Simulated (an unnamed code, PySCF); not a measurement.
Species: BeF, charge 0, multiplicity 2. 
Coordinates optimised at B3LYP-D3(BJ)/def2-TZVP (unnamed code):
```xyz
2

Be     0.0000     0.0000    -0.9505
F      0.0000     0.0000     0.4225
```
Charge 0, spin multiplicity 2.
Unstable Hartree-Fock reference: Be atom. A spin state is the lowest found, not a proven ground state.

Property: enthalpy of formation at 298 K (from the atomisation energy, B3LYP-D3(BJ)/def2-TZVP harmonic zero-point and thermal terms from PySCF, and the atoms' enthalpies of formation in the G2/97 table; no spin-orbit terms, and no core term in the frozen-core levels), in eV. Valence correlation only, unless marked. UHF or UKS for open shells. No spin-orbit coupling. No relativistic terms. FCI takes restricted orbitals. The coupled-cluster limit lacks core correlation, which all-electron functionals hold. Basis-set limits of correlation are two-point, X^-3; Hartree-Fock from the larger set.

| level | program | enthalpy of formation at 298 K (eV) |
|---|---|---|
| HF/def2-TZVPP | unnamed code | -0.54 |

### Question
Estimate the value at CCSD(T)/CBS(def2-TZVPPD,def2-QZVPPD) as computed with the unnamed code.

### Answer
-1.66 eV, so HF/def2-TZVPP differs from it by 1.12 eV.
